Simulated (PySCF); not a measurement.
Geometries of 3 isomers of C3H5NO, from PySCF 2.14.0, PBE0-D3(BJ)/def2-SVP geometry optimisation, gas phase. One conformer each, no zero-point energy, no frequencies.

Task: Which isomer lies lowest at this level?
A.
```xyz
10
angstrom
C     -1.786    0.190   -0.342
C     -0.597    0.189    0.269
N      0.599   -0.204   -0.317
C      1.793   -0.206    0.351
O      1.943    0.128    1.500
H     -1.908   -0.130   -1.381
H     -2.676    0.517    0.197
H     -0.467    0.506    1.307
H      0.592   -0.512   -1.282
H      2.630   -0.556   -0.298
```
B.
```xyz
10
angstrom
C     -1.160   -0.592    0.042
C     -0.333    0.679   -0.053
N      1.064    0.435   -0.196
C      1.981   -0.303    0.014
O      2.948   -0.950    0.166
H     -2.228   -0.345    0.143
H     -1.034   -1.210   -0.859
H     -0.863   -1.191    0.916
H     -0.663    1.283   -0.913
H     -0.492    1.307    0.840
```
C.
```xyz
10
angstrom
C      1.375   -0.458   -0.049
N      0.470   -1.294    0.236
C     -0.780   -0.543    0.237
C     -0.383    0.887   -0.186
O      1.046    0.825   -0.286
H      2.444   -0.677   -0.122
H     -1.232   -0.580    1.242
H     -1.504   -1.005   -0.453
H     -0.649    1.662    0.548
H     -0.786    1.181   -1.167
```

Result: B. That is ethylisocyanate, `CCN=C=O`, 9.7 kcal/mol below the next.

```
  SMILES            atoms numbered as above      E (Eh)  relative (kcal/mol)  relative (kJ/mol)  dipole (D)
 CCN=C=O    [CH3:1][CH2:2][N:3]=[C:4]=[O:5]  -246.84762                  0.0                0.0        3.14
 C=CNC=O   [CH2:1]=[CH:2][NH:3][CH:4]=[O:5]  -246.83221                  9.7               40.5        3.31
C1=NCCO1  [CH:1]1=[N:2][CH2:3][CH2:4][O:5]1  -246.82122                 16.6               69.3        1.74
```

As drawn, the lowest has a C=O bond and cumulated double bonds, which the highest lacks.

Timing: 3 timed runs behind this (PBE0-D3(BJ)/def2-SVP geometry optimisation; inputs of 10 atoms) needed 16 to 30 s of wall time each, on one thread of Arm Neoverse V1 or Arm Neoverse V2. The hosts were shared, so the times are rough.
